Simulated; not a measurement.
Interaction energy ladder

The pair of CO2 (SMILES O=C=O, atoms 1–3) and CH3F (SMILES CF, atoms 4–8), both closed shells, in one local arrangement (a lower one may exist), relaxed at PBE0-D4/def2-TZVP:

| atom | x (Å) | y (Å) | z (Å) |
| --- | --- | --- | --- |
| O1 | 0.2346 | 1.0821 | -2.6947 |
| C2 | 0.0064 | 0.0362 | -2.2598 |
| O3 | -0.2242 | -1.0211 | -1.8475 |
| C4 | -0.0130 | -0.0654 | 1.4058 |
| F5 | 0.1909 | 0.9006 | 0.4396 |
| H6 | 0.8868 | -0.1451 | 2.0189 |
| H7 | -0.2187 | -1.0172 | 0.9131 |
| H8 | -0.8626 | 0.2299 | 2.0246 |

Computed with an electronic-structure code (basis: def2-TZVPPD, with def2-QZVPPD for the basis limit); correlated methods freeze the cores. B3LYP uses VWN-RPA correlation. Extrapolation: Hartree–Fock as exp(−7.88 √X), correlation as X^−2.97. Interaction energies count from these two fragments, frozen as in the pair, with the counterpoise correction; negative means bound.

Q: What is the interaction energy by CCSD(T) at an estimated basis limit (MP2 extrapolated from triple and quadruple zeta, plus CCSD(T) − MP2 in triple zeta)? (Judge from chemistry; the value comes from the calculation.)

A: Computed: -9.7 kJ/mol. Hartree–Fock alone gives -4.3 kJ/mol at the basis limit. It counts from the two fragments frozen as in the pair.

The same quantity by other methods in triple zeta, and each one's difference from that estimate:
```json
{"method": "PBE-D4", "E_int (kJ/mol)": "-8.8", "difference": "0.8"}
{"method": "revPBE-D4", "E_int (kJ/mol)": "-7.2", "difference": "2.4"}
{"method": "BLYP-D4", "E_int (kJ/mol)": "-8.2", "difference": "1.5"}
{"method": "r2SCAN-D4", "E_int (kJ/mol)": "-10.1", "difference": "-0.5"}
{"method": "B97M-V", "E_int (kJ/mol)": "-9.5", "difference": "0.2"}
{"method": "PBE0-D4", "E_int (kJ/mol)": "-9.0", "difference": "0.7"}
{"method": "B3LYP-D4", "E_int (kJ/mol)": "-9.3", "difference": "0.4"}
{"method": "HSE06-D4", "E_int (kJ/mol)": "-8.9", "difference": "0.7"}
{"method": "wB97X-V", "E_int (kJ/mol)": "-10.0", "difference": "-0.3"}
{"method": "wB97M-V", "E_int (kJ/mol)": "-9.8", "difference": "-0.1"}
{"method": "B2PLYP", "E_int (kJ/mol)": "-6.4", "difference": "3.3"}
{"method": "HF", "E_int (kJ/mol)": "-4.3", "difference": "5.4"}
{"method": "MP2", "E_int (kJ/mol)": "-8.2", "difference": "1.4"}
{"method": "CCSD", "E_int (kJ/mol)": "-8.0", "difference": "1.6"}
{"method": "CCSD(T)", "E_int (kJ/mol)": "-8.8", "difference": "0.9"}
```
Differences are method less estimate.

Q: Which atoms make the shortest contact between the fragments?

A: O3 and H7, 2.76 Å apart.

Basis-set superposition shift (counterpoise-corrected less uncorrected): CCSD(T) 1.8; MP2 1.7; HF 0.2; PBE0-D4 0.2; wB97M-V 0.2 kJ/mol.

No T1 diagnostic of these runs exceeds 0.019.

For scale, one of the runs: CCSD(T)/def2-TZVPPD, 245 basis functions, launched by `dft run in.yaml --threads 4 --pin off --events-out ev --progress --plain --max-ram 9574MiB`. The run took 110 s on 4 CPU threads of an Arm Neoverse V2 (shared host), with 5.4 GiB of host memory at its peak.
